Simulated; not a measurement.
Frontier orbitals of C$_{2}$H$_{2}$FN (`NC#CF`).

Total charge 0; spin multiplicity 1. The structure was optimised at the PBE0-D4/def2-TZVP level. It is one conformer, not always the lowest. Basis def2-TZVPP.

```tsv
functional	HOMO (eV)	LUMO (eV)	gap (eV)
LDA (SPW92)	-5.33	-0.11	5.22
PBE	-5.15	-0.04	5.11
PBE0	-6.49	0.78	7.27
r2SCAN0	-6.65	1.32	7.97
ωB97M-V	-8.74	2.17	10.91
```

(1) What is the vertical ionisation energy at frozen-core CCSD(T)/CBS(def2)? (Estimate.)

Answers

(1) Computed: 9.37 eV (T1 of the cation 0.022).

From PBE to PBE0 the HOMO moves by −1.34 eV and the LUMO by +0.82 eV, and with ωB97M-V by −3.59 and +2.22 eV, so the gap grows from 5.11 to 10.91 eV with exact exchange. A positive LUMO is unbound and depends on the basis. −ε(HOMO) differs from that ionisation energy by −4.23 eV with PBE and −0.63 eV with ωB97M-V.

Wall times of runs on this molecule (6 atoms): PBE0-D4/def2-TZVPP single point, 1.1 s; PBE0-D4/def2-TZVP vibrational analysis, 45 s. They ran on 2 threads of Intel Xeon 6975P-C. The hosts were shared, so the times are rough. The program was a development build.
